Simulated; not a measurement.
**H3SSi: ladder of basis sets, by script**

How does the energy of H3SSi converge with the basis? Aim: a ladder of basis sets, for H3SSi, run from a script.

Computed with an electronic-structure code, driven from Python. The levels of theory stand in the script.

### Step 1. The system

Bond lengths: Si1–S2 2.066 Å, Si1–H3 1.490 Å, Si1–H4 1.473 Å, Si1–H5 1.529 Å. Angles: S2–Si1–H3 113.6°, S2–Si1–H4 109.1°, S2–Si1–H5 110.1°, H3–Si1–H4 110.5°, H3–Si1–H5 107.1°, H4–Si1–H5 106.1°.

No structure file is read: the coordinates are typed or built in the script.

### Step 2. Script

h3ssi_basis.py

```python
"""Basis-set convergence for H3SSi."""

import warnings

import dft

LEVEL = "ccsd_t"

warnings.simplefilter("ignore", dft.DeckWarning)

mol = (
    dft.Crystal.molecule()
    .atom("Si", (-0.0867, -0.0281, -0.0081))
    .atom("S", (1.9366, -0.3612, 0.2477))
    .atom("H", (-0.9333, -0.6644, 1.0401))
    .atom("H", (-0.4868, -0.4926, -1.3477))
    .atom("H", (-0.38, 1.4726, 0.0266))
)

base = mol.calculation().correlation(LEVEL).spin("collinear", total=1).scf(lower_state_search="standard")

energies = {}
for basis in ["cc-pVDZ", "cc-pVTZ"]:
    report = base.basis(gaussian=basis).run().report
    size = report["n_frozen"] + report["n_occupied"][0] + report["n_virtual"][0]
    energies[basis] = (report["reference_energy_ev"] / 27.211386246, report["free_energy_ev"] / 27.211386246)
    print(f"{basis:14s} {size:4d} orbitals  reference {energies[basis][0]:14.6f} Ha  total {energies[basis][1]:14.6f} Ha")

# correlation energy at the basis limit from E(X) = E + A / X^3
small, large = (energies[b][1] - energies[b][0] for b in ("cc-pVDZ", "cc-pVTZ"))
limit = (3 ** 3 * large - 2 ** 3 * small) / (3 ** 3 - 2 ** 3)
print(f"correlation energy: {small:.6f} and {large:.6f} Ha, extrapolated {limit:.6f} Ha")
print(f"share caught by the larger set: {100 * large / limit:.1f} %")
```

### Step 3. The run

Run with:

```bash
$ python h3ssi_basis.py
```

Standard output:

```text
cc-pVDZ          51 orbitals  reference    -688.202424 Ha  total    -688.457146 Ha
cc-pVTZ         110 orbitals  reference    -688.236068 Ha  total    -688.561986 Ha
correlation energy: -0.254722 and -0.325918 Ha, extrapolated -0.355895 Ha
share caught by the larger set: 91.6 %
```

Wall time 1.8 min (1 thread of Arm Neoverse V2, shared host); peak memory 1.1 GiB.

### Step 4. Run by run

The 2 runs, in the order started:

| run | basis | energy (eV) | <S²> | iterations in all | CPU time (s) |
| --- | --- | --- | --- | --- | --- |
| 1 | cc-pVDZ | -18733.8733 | 0.76 | 163 | 5.7 |
| 2 | cc-pVTZ | -18736.7262 | 0.76 | 188 | 100 |

Correlation energies (total less mean field):

| basis | correlation (eV) | share of the last | miss against the last (eV) | CPU time (s) |
| --- | --- | --- | --- | --- |
| cc-pVDZ | -6.931 | 78.2 % | +1.937 | 5.7 |
| cc-pVTZ | -8.869 | 100.0 % | +0.000 | 100 |

### Step 5. Results

| quantity | value |
| --- | --- |
| extrapolated correlation energy | -0.355895 Ha |
| runs compared | 2 |
| correlation energy, last run | -8.869 eV |

What this shows: Against cc-pVDZ: cc-pVTZ -104.8 mHa. The last step alone is -104.84 mHa. From the first set to the last the time grows from 5.7 to 100.0 s. Caveats:
- The geometry is a force-field or estimated start, not a minimum of this method, and the last set is no limit. Much of the fall in a total is atomic energy, which cancels in bond and reaction energies.
- The run takes the species as open-shell (spin multiplicity 2), which needn't be its ground state.
- Inner cores stay frozen, so this is valence correlation.
- For Al to Cl the sets with a tight d function, cc-pV(X+d)Z, are usual.
- An extrapolation from small basis sets is rough.
